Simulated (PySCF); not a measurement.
Problem. What does the PBE0-D3(BJ)/def2-SVP structure of InChI=1S/C4H5Cl/c5-3-4-1-2-4/h3H,1-2H2 look like in three dimensions?

Solution. 
Z-matrix in Å and degrees, rows numbered from 1:
```
Cl
C   1  1.7319
C   2  1.3196  1  122.73
C   3  1.4574  2  149.06  1    -0.19
C   3  1.4630  2  147.99  1  -179.97
H   2  1.0922  1  113.82  3   179.94
H   4  1.0957  3  118.34  5  -107.49
H   4  1.0957  3  118.30  5   107.49
H   5  1.0957  3  118.52  4   107.10
H   5  1.0957  3  118.56  4  -107.13
```

The 3-membered ring C3–C4–C5 has internal angles of 58.3° to 63.0°. The C–C distances run from 1.320 Å (C2=C3, drawn double) to 1.525 Å (C4–C5, drawn single), a spread of 0.205 Å. The 5 heavy atoms lie in one plane (0.000 Å rms).

Computed, not measured: PBE0-D3(BJ)/def2-SVP geometry optimisation, gas phase in PySCF.

Point group: Cs (tolerance 0.08 Å). PBE0-D3(BJ)/def2-SVP frequencies: not computed here.

Timing: the PBE0-D3(BJ)/def2-SVP geometry optimisation behind this (10 atoms in its input) took 8.5 s (wall time) on one thread (processor not recorded).
